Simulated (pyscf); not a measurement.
Substitution at Si: H₃C–SiH₂–Cl (SMILES C[SiH2]Cl) + Cl• (SMILES [Cl]) → H₃C–SiH(Cl)–Cl (SMILES C[SiH](Cl)Cl) + H• (SMILES [H])

Gas phase, doublet surface, charge 0. Bonds broken: Si2–H8. Bonds formed: Si2–Cl9. PySCF, gas phase, ωB97X-D3(BJ)/def2-SVP geometries.

Transition state (Å):

```xyz
9

C     -1.9092    -0.7823     0.2798
Si    -0.0542    -0.6658     0.1873
Cl     0.6195    -1.6879    -1.5278
H     -2.3790    -0.2827    -0.5804
H     -2.2071    -1.8427     0.2701
H     -2.2764    -0.3150     1.2060
H      0.6476    -1.4251     1.2463
H      0.1686     0.6658    -0.8060
Cl     0.4650     1.3343     1.0738
```

One imaginary mode, 210i cm⁻¹; descent along it reached the two sides named, in the forms told below.

```json
[
 {"bond": "Si2–H8", "change": "breaks", "reactant side (Å)": "1.565", "saddle": "1.676", "product side": "4.0"},
 {"bond": "Si2–Cl9", "change": "forms", "reactant side (Å)": "2.9", "saddle": "2.249", "product side": "2.060"}
]
```

Electronic energies relative to the separated reactants (kcal/mol):

```csv
level,barrier,reaction energy,reverse barrier
ωB97X-D3(BJ)/def2-TZVP,-3.9,-20.1,16.2
PBE/def2-TZVP,-12.6,-20.8,8.2
r²SCAN/def2-TZVP,-10.6,-19.9,9.3
B3LYP-D3(BJ)/def2-TZVP,-4.5,-15.1,10.6
PBE0-D3(BJ)/def2-TZVP,-8.4,-20.5,12.2
M06-2X/def2-TZVP,-3.3,-19.3,16.0
ωB97M-D3(BJ)/def2-TZVP,-2.0,-18.2,16.2
HF/def2-TZVP,23.7,-9.3,33.1
```

With ωB97M-D3(BJ)/def2-TZVP energies and thermal terms (ideal gas, 1 atm, RRHO with modes under 100 cm⁻¹ raised to 100, one conformer, R ln 2 for chiral ones without a mode under 150 cm⁻¹), in kcal/mol:

```json
[
 {"T (K)": "298", "ΔH‡": "-4.0", "ΔG‡": "4.1", "ΔH": "-21.5", "ΔG": "-20.5"},
 {"T (K)": "600", "ΔH‡": "-4.0", "ΔG‡": "12.3", "ΔH": "-20.6", "ΔG": "-19.9"},
 {"T (K)": "900", "ΔH‡": "-4.1", "ΔG‡": "20.5", "ΔH": "-20.1", "ΔG": "-19.7"},
 {"T (K)": "1200", "ΔH‡": "-4.2", "ΔG‡": "28.7", "ΔH": "-19.7", "ΔG": "-19.6"}
]
```

On the reactant side the descent ends in a complex, 7.9 kcal/mol under the separated species and 4.0 kcal/mol under the saddle at ωB97X-D3(BJ)/def2-TZVP. At ωB97X-D3(BJ)/def2-TZVP, B3LYP-D3(BJ), PBE0-D3(BJ), M06-2X, ωB97M-D3(BJ) the saddle lies under the separated reactants, which points to a path from their complex (located at ωB97X-D3(BJ) alone). At PBE, r²SCAN this geometry lies under the reactants; that is no barrier but a single point on another level's saddle; no saddle was sought at these levels themselves. This saddle turned up in a search for another step; its sides and bond changes are read from the two ends of the descent. One saddle was located; it need not be the lowest between these sides. The angle at the attacked Si is 60° (front-side attack). Left out: orbital degeneracy and the spin-orbit lowering of Cl.
